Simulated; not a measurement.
Input file:

```yaml
crystal:
  periodic: [false, false, false]
  atoms:
    - {symbol: Si, position_ang: [0.000000, -0.169931, 0.583209]}
    - {symbol: O, position_ang: [0.000000, 0.223337, -1.099827]}
    - {symbol: H, position_ang: [0.000000, 1.189880, 1.207274]}
basis:
  gaussian: {orbitals: cc-pVDZ}
magnetization: {spin_polarized: false, initial_magnetization: 3}
hamiltonian: {xc: hf}
scf: {lower_state_search: full}
output: {forces: true, orbitals: {seedname: orbitals}}
```

```sh
$ dft run in.yaml --threads 1 --pin off --events-out ev --progress --plain --max-ram 2393MiB
```

(1) Roughly how long does this take on 1 thread of Arm Neoverse V2, shared host, and how much host memory?

```
357 factors; integrals over basis functions are off by at most 1.1e-3 eV
mean field evaluation 1: about -9909.2143 eV, gradient 1.8e1 eV
mean field evaluation 2: about -9909.2439 eV, gradient 1.8e1 eV
mean field evaluation 4: about -9911.5587 eV, gradient 3.0e0 eV
mean field evaluation 8: about -9911.8135 eV, gradient 8.9e-1 eV
mean field evaluation 16: about -9911.8789 eV, gradient 8.7e-5 eV
mean field evaluation 32: about -9911.8549 eV, gradient 5.6e-2 eV
mean field evaluation 64: about -9911.8421 eV, gradient 5.5e-2 eV
mean field evaluation 96: about -9911.8320 eV, gradient 3.0e-1 eV
mean field evaluation 128: about -9911.8789 eV, gradient 3.9e-6 eV
mean field evaluation 160: about -9911.8280 eV, gradient 3.1e-5 eV
mean field evaluation 192: about -9911.8258 eV, gradient 5.9e-1 eV
mean field evaluation 224: about -9907.4620 eV, gradient 9.7e0 eV
mean field -9911.87893802 eV, -364.2548324593 hartree, gradient 6.3e-6 eV, S^2 3.750000; 9 other end points of the search recorded, 0 dependent functions left out
the calculation of the forces begins
reference -9911.87893802 eV, -364.2548324593 hartree; 13, 10 occupied and 24, 27 virtual orbitals, 357 factors
Total energy: -9911.87893802 eV, -364.2548324593 hartree
Atom 0 at     0.000000    -0.169931     0.583209 Å, force    -0.000000     0.746964     0.102523 eV/Å
Atom 1 at     0.000000     0.223337    -1.099827 Å, force     0.000000    -0.302441    -0.383867 eV/Å
Atom 2 at     0.000000     1.189880     1.207274 Å, force     0.000000    -0.444522     0.281344 eV/Å
Dipole moment:    -0.000000    -0.218220     0.383157 e Å
```

Forces (eV/Å):
```
Si   0.000  0.747  0.103
O    0.000 -0.302 -0.384
H    0.000 -0.445  0.281
```

Answers

(1) 0.63 s wall and 0.07 GiB.
